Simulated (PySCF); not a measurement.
Identify the unknown among the candidates.

All candidates are C5H4.

- Polarisability: 62.8 au [CAM-B3LYP/def2-SVPD]
- Couplings: largest of the computed one-bond spin–spin couplings (means over like bonds): 13C–1H +271.4, 13C–13C +227.4, 13C–13C +227.3, 13C–13C +174.0, 13C–1H +138.4 (×3), 13C–13C +75.3 Hz [B3LYP/pcJ-1]
- UV, first state: lowest singlet excitation: 4.80 eV (258 nm, f = 0.000) [TDDFT CAM-B3LYP/def2-SVPD]
- Rotational structure: rotational constants A, B, C: 159.260, 2.066, 2.066 GHz [GFN2-xTB]
- Dipole: 1.30 D [CAM-B3LYP/def2-SVPD]
- 13C NMR: chemical shifts (computed TMS as zero) by class: 78.1 (1 C), 74.5 (1 C), 72.7 (1 C), 69.8 (1 C), 5.2 (1 C) ppm [GIAO PBE0/pcSseg-1]
- 1H NMR: chemical shifts (computed TMS as zero) by class: 2.13 (3 H), 1.07 (1 H) ppm [GIAO PBE0/pcSseg-1]

The electronic properties come from PySCF, for the isolated species, density fitting. Levels stand in brackets. Geometry: GFN2-xTB; no solvent, vibrations or thermal averaging. Each NMR value is the plain mean over a class of atoms that symmetry, rotation or inversion makes alike.

Question: Which candidate is it?
A. `C#CC1C=C1`
B. `C#CC#CC`
C. `C#CC=C=C`
D. `C#CC1=CC1`

Answer: B. It is `C#CC#CC`. Numbering: `[CH:1]#[C:2][C:3]#[C:4][CH3:5]`. Its formula, C5H4, gives 4 degrees of unsaturation: 0 rings and 4 π bonds in the structure found. 5 carbons fall into 5 classes; from least to most shielded: alkyne carbon [C4] (78.1 ppm), alkyne carbon [C2] (74.5 ppm), alkyne carbon [C3] (72.7 ppm), terminal alkyne carbon [C1] (69.8 ppm), propargylic carbon [C5] (5.2 ppm). Hydrogen classes from least to most shielded: 3 H on a propargylic carbon, C5 (2.13 ppm), 1 H on a terminal alkyne carbon, C1 (1.07 ppm). The couplings run between: +271.4 Hz, terminal alkyne carbon [C1] and its hydrogen; +227.4 Hz, terminal alkyne carbon [C1] and alkyne carbon [C2]; +227.3 Hz, alkyne carbon [C3] and alkyne carbon [C4]; +174.0 Hz, alkyne carbon [C2] and alkyne carbon [C3]; +138.4 Hz, propargylic carbon [C5] and its hydrogen (with 2 like pairs); +75.3 Hz, alkyne carbon [C4] and propargylic carbon [C5]. The optimised geometry has point group C3v and is a prolate symmetric top.

The others, at the same levels:
- `C#CC1=CC1` fails: its computed 13C shifts are 123.4 (1 C), 111.9 (1 C), 106.7 (1 C), 77.7 (1 C), 13.2 (1 C) ppm, 1H shifts are 7.27 (1 H), 3.87 (1 H), 1.42 (2 H) ppm and rotational constant A is 23.895 GHz (against 159.260 GHz).
- `C#CC1C=C1` fails: it has 4 carbon classes against 5; its computed 13C shifts are 119.9 (2 C), 95.0 (1 C), 66.4 (1 C), 5.8 (1 C) ppm, 1H shifts are 7.27 (2 H), 2.13 (1 H), 0.96 (1 H) ppm and rotational constant A is 19.786 GHz (against 159.260 GHz).
- `C#CC=C=C` fails: its computed 13C shifts are 233.5 (1 C), 90.7 (1 C), 81.1 (1 C), 79.7 (1 C), 79.5 (1 C) ppm, 1H shifts are 5.56 (1 H), 5.26 (2 H), 2.65 (1 H) ppm and rotational constant A is 25.709 GHz (against 159.260 GHz).

Wall times with 9 atoms in the input: TDDFT PBE0/def2-SVPD, 4.6 s; PBE0/pcSseg-1 NMR shielding (4 runs), 4.1 to 7.7 s each; TDDFT CAM-B3LYP/def2-SVPD, 7.3 s; B3LYP/pcJ-1 indirect spin-spin coupling, 15 s. They ran on one thread of AMD EPYC 9R14 (where recorded). This isn't a like-for-like benchmark. Some hosts were shared with other jobs, which can slow a run.
